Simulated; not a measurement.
Two isomers of C4H5F: A = `C=C1CC1F`, B = `C=CC(=C)F`.

Isolated molecules relaxed with PBE0-D4/def2-TZVP; ΔE leaves out vibrations. CCSD(T)/CBS is the MP2 limit (def2-TZVPP, def2-QZVPP) plus CCSD(T) − MP2 in def2-TZVPP, frozen cores. Functionals use def2-TZVPP. B3LYP here is the variant with VWN-RPA as its local correlation; programs differ in this. Each species was taken in one conformer, which may not be the lowest.

A:

Z-matrix (Å, degrees):
```
C
C 1 1.468
C 1 1.511 2 58.3
H 1 1.086 2 116.7 3 -106.0
H 1 1.086 2 120.8 3 106.1
C 2 1.314 1 149.0 3 174.9
F 3 1.365 1 118.3 2 -109.1
H 3 1.086 1 119.0 2 110.4
H 6 1.085 2 121.0 1 -173.9
H 6 1.085 2 121.4 1 5.5
```

B:

```xyz
10

C     0.349   -1.163   -1.373
C     0.473   -0.114   -0.566
C    -0.409    0.165    0.548
C    -0.324    1.198    1.379
F    -1.391   -0.735    0.717
H     1.040   -1.321   -2.192
H    -0.443   -1.889   -1.236
H     1.270    0.607   -0.711
H    -1.030    1.327    2.187
H     0.465    1.925    1.247
```

(1) Which isomer does CCSD(T)/CBS put lower? Give the gap. (Best estimate.)

(2) Give E(B) − E(A) in kJ/mol with LDA (SPW92), B3LYP, PBE0-D4, CCSD(T)/def2-TZVPP, CCSD/def2-TZVPP, CCSD(T)/def2-SVP, PBE-D4. (Best estimate.)

(3) Does the order hold for the free energy at 298.15 K (harmonic terms from PBE0-D4)? (An estimate is asked.)

Largest T1 diagnostic: 0.012.

## Answers

(1) Computed: B, by 106.7 kJ/mol.

(2) The calculation gave: LDA (SPW92) -85.5, B3LYP -109.3, PBE0-D4 -89.9, CCSD(T)/def2-TZVPP -106.8, CCSD/def2-TZVPP -104.5, CCSD(T)/def2-SVP -102.4, PBE-D4 -94.1. None reverses the order clearly.

(3) The program gave: Yes: G(B) − G(A) = -107.2 kJ/mol, for one conformer each.

From r2SCAN to r2SCAN0 (25 % exact exchange), in def2-TZVPP and without D4, E(B) − E(A) moves by +5.8 kJ/mol. At CCSD(T), def2-SVP lies +4.4 kJ/mol from the extrapolated value and def2-TZVPP −0.1 kJ/mol.

Wall times of runs on species here (10 atoms): PBE0-D4/def2-TZVPP single point (2 runs), 1.9 to 3.8 s each; PBE-D4/def2-TZVPP single point (2 runs), 1.8 to 4.1 s each; CCSD(T)/def2-SVP single point (2 runs), 3.6 to 8 s each; PBE0-D4/def2-TZVP relaxation (2 runs), 15 to 51 s each; CCSD(T)/def2-TZVPP single point (2 runs), 88 s to 2 min each; PBE0-D4/def2-TZVP vibrational analysis (2 runs), 92 s to 4.7 min each. They ran on 2 to 4 threads of Arm Neoverse V1 or Intel Xeon Platinum 8259CL. The hosts were shared, so the times are rough. The program was a development build.
